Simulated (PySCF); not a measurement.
# SiO2 (silicon dioxide molecule) at r2SCAN/cc-pVTZ

Aim: the vertical ionisation energy of SiO2 (silicon dioxide molecule) at r2SCAN/cc-pVTZ, from 2 runs. 

The results are computed with PySCF 2.14.0.

2 further runs of the same task are left out: 2 set aside as unsound or not needed.

### 1 The molecule

The species is SiO2 (3 atoms), meant as a singlet with charge 0. As SMILES, `O=[Si]=O`. Geometry: relaxed at PBE0-D4/def2-TZVP.

Bond lengths: O1–Si2 1.506 Å, Si2–O3 1.506 Å. Angles: O1–Si2–O3 180.0°.

### 2 A single-point energy at r2SCAN/cc-pVTZ

calc.py

```python
# O=[Si]=O
from pyscf import gto, dft

system = gto.M(
    atom='O 0.697730 1.229600 0.518760; Si -0.000010 0.000000 -0.000000; O -0.697730 -1.229610 -0.518760',
    verbose=3,
    max_memory=1860,
    basis='cc-pvtz',
)

mf = dft.RKS(system, xc='r2scan')
mf.conv_tol = 1e-10
mf.grids.level = 5
mf.kernel()
if not mf.converged:
    mf = mf.newton().run(mf.mo_coeff, mf.mo_occ)

e_tot = mf.e_tot
print('E(%s) = %.9f' % ('R2SCAN', e_tot))
```

Run with:

```sh
$ OMP_NUM_THREADS=1 python calc.py
```

The program printed:

```text
converged SCF energy = -439.921952874722
E(R2SCAN) = -439.921952875
```

Run time: 20 s. Hardware: 1 thread of Arm Neoverse V2, shared host; peak memory 0.48 GiB.

### 3 The doublet cation at the same level

job.py

```python
from pyscf import gto, dft

mol = gto.M(
    atom=[
    ('O', (0.697730, 1.229600, 0.518760)),
    ('Si', (-0.000010, 0.000000, -0.000000)),
    ('O', (-0.697730, -1.229610, -0.518760)),
],
    basis='cc-pvtz',
    spin=1,
    verbose=3,
    charge=1,
    max_memory=1860,
)

calc0 = dft.UKS(mol, xc='r2scan')
calc0.conv_tol = 1e-10
calc0.grids.level = 5
calc0.kernel()
if not calc0.converged:
    calc0 = calc0.newton().run(calc0.mo_coeff, calc0.mo_occ)

etot = calc0.e_tot
print('E = %.10f Eh' % etot)
```

Run with:

```sh
$ OMP_NUM_THREADS=1 python job.py
```

The program printed:

```text
WARN: HOMO -0.445774770948648 >= LUMO -0.445774770948649

converged SCF energy = -439.469660641159  <S^2> = 0.78667104  2S+1 = 2.0363409
E = -439.4696606412 Eh
```

Run time: 42 s. Hardware: 1 thread of Arm Neoverse V2, shared host; peak memory 0.51 GiB.

### 4 Results

Level: r2SCAN/cc-pVTZ.

```
                                          quantity          value
                        singlet SiO2: total energy  -439.92195 Eh
                       singlet SiO2: dipole moment         0.00 D
                         singlet SiO2: HOMO energy       -8.64 eV
                         singlet SiO2: LUMO energy       -4.02 eV
                       singlet SiO2: HOMO–LUMO gap        4.61 eV
                      doublet cation: total energy  -439.46966 Eh
doublet cation: HOMO energy (highest over α and β)      -16.90 eV
 doublet cation: LUMO energy (lowest over α and β)      -15.91 eV
                              doublet cation: ⟨S²⟩          0.787
vertical ionisation energy (to the doublet cation)      12.307 eV
```

What this shows: The vertical ionisation energy comes to 12.31 eV (1187 kJ/mol). The negative HOMO energy of the first species, 8.64 eV, lies 3.67 eV below that difference. Mulliken charges (singlet SiO2) run from -0.37 on O1 to +0.74 on Si2.
